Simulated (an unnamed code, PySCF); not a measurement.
System: C₃H₆N, net charge 0, doublet state. It need not be the lowest isomer of its formula. 
Geometry from a B3LYP-D3(BJ)/def2-TZVP (unnamed code) optimisation:
```xyz
10

C     -0.8679    -0.8354     0.1312
C     -1.0469     0.5554    -0.2787
C      0.2240     0.0926     0.4377
N      1.4240     0.0195    -0.3611
H     -1.4529    -1.5086     0.7375
H     -1.7632     1.1831     0.2435
H     -0.9110     0.8001    -1.3276
H      0.3294     0.3940     1.4819
H      1.9653     0.8723    -0.2834
H      2.0089    -0.7532    -0.0659
```
Charge 0, spin multiplicity 2.


Wanted: enthalpy of formation at 298 K (from the atomisation energy, B3LYP-D3(BJ)/def2-TZVP harmonic zero-point and thermal terms from PySCF, and the atoms' enthalpies of formation in the G2/97 table; no spin-orbit terms, and no core term in the frozen-core levels), in eV. Correlated levels leave the core frozen unless marked. UHF or UKS for open shells. Spin-orbit coupling is left out. Non-relativistic unless marked X2C. The coupled-cluster limit lacks core correlation, which all-electron functionals hold. Basis-set limits of correlation are two-point, X^-3; Hartree-Fock from the larger set. The bracket is a focal-point correction in the basis named.

| level | program | enthalpy of formation at 298 K (eV) |
|---|---|---|
| HF-D3(BJ)/def2-TZVPD | PySCF + dftd3 | 13.16 |
| PBE-D3(BJ)/def2-TZVPD | unnamed code + dftd3 | 1.94 |
| B3LYP/def2-TZVPD | unnamed code | 3.38 |
| PBE0-D3(BJ)/def2-TZVPD | unnamed code + dftd3 | 2.71 |
| PBE0/def2-TZVP | unnamed code | 2.88 |
| TPSSh/def2-TZVPD | PySCF | 3.11 |
| M06-2X/def2-TZVPD | PySCF | 3.20 |

Task: Estimate the value at RI-MP2/CBS(cc-pVTZ,cc-pVQZ)+[CCSD(T)-MP2]/cc-pVTZ as computed with the unnamed code.

Result: 3.39 eV
